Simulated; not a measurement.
Lattice constants (Å) in related cells

A. Pd (fcc, Fm-3m)
B. BaO (rock salt, Fm-3m)
C. CdS (zinc blende, F-43m)

Computed with an electronic-structure code (plane waves, PAW), its PAW set soft_1. Each column's cells are at rest at that level. No structure search was made; lower ones may exist. Distinct lengths of the conventional cell; for sheets those of the run's cell.

```tsv
cell	PBE	r2SCAN (own geometry)
A	3.945	3.914
B	5.573	5.544
C	5.927	5.879
```

With PBE the first length is lowest for A and highest for C. With r2SCAN (own geometry) the first length is lowest for A and highest for C.

The program is a code for electronic structure.
